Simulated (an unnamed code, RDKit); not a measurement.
Complex: H2O (SMILES O) (first 3 atoms) with ClF (SMILES FCl); geometry from B3LYP-D3(BJ)/def2-TZVP, rigid monomers moved along the line of their centres of mass till O1···Cl5 is 2.82 Å.
(charge 0, multiplicity 1):
| atom | x (Å) | y (Å) | z (Å) |
|---|---|---|---|
| O | -0.3291 | 0.4642 | 0.0271 |
| H | -0.7149 | -0.3333 | -0.3545 |
| H | 0.5468 | 0.5502 | -0.3677 |
| F | 0.4476 | -0.5817 | 4.3198 |
| Cl | 0.1442 | -0.1718 | 2.7295 |

Counterpoise-corrected where a basis set is named; no monomer relaxation.

Cores are frozen in the correlated methods. CBS: X⁻³ extrapolation of the correlation energy, Hartree–Fock from the larger set.

The values were computed with the unnamed code (Gaussian orbitals); RDKit for the force fields. Values without a source in brackets are computed.

Q: Give the interaction energy at the level MMFF94.

A: 163 meV

Q: What interaction energy does MP2/CBS(aug-cc-pV(T+d)Z, aug-cc-pV(Q+d)Z) + ΔCCSD(T)/aug-cc-pV(T+d)Z give?

A: -204 meV

Q: Give the interaction energy at the level SCS-MP2/aug-cc-pV(Q+d)Z.

A: -187 meV

The unnamed code is a quantum-chemistry and plane-wave program.
